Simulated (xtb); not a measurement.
Input for xtb (acetaldehyde in an excited quintet state, four unpaired electrons, at a geometry not relaxed for it; the ground state is a singlet):
```
$ xtb mol.xyz --gfn 2 --chrg 0 --uhf 4 --json

# file mol.xyz
7

O      1.20672607     0.36644457     0.00642545
C      0.01248163     0.45228741     0.00327029
H     -0.48852236     1.44192608     0.00875885
C     -0.94393043    -0.69704107    -0.00795782
H     -0.41035964    -1.64366932    -0.01303637
H     -1.58588919    -0.63692185     0.86908767
H     -1.58034451    -0.62436951    -0.88808855
```

**Question.** Give the dipole moment at the level GFN2-xTB (xtb 6.7.1).

**Answer.** 3.21 D

**Question.** What is the computed partial charges in atom order (GFN2-xTB)?

**Answer.** O1 -0.23, C2 -0.04, H3 0.06, C4 -0.12, H5 0.11, H6 0.11, H7 0.11

**Question.** Give the total energy at the level GFN2-xTB.

**Answer.** -9.5926 Eh
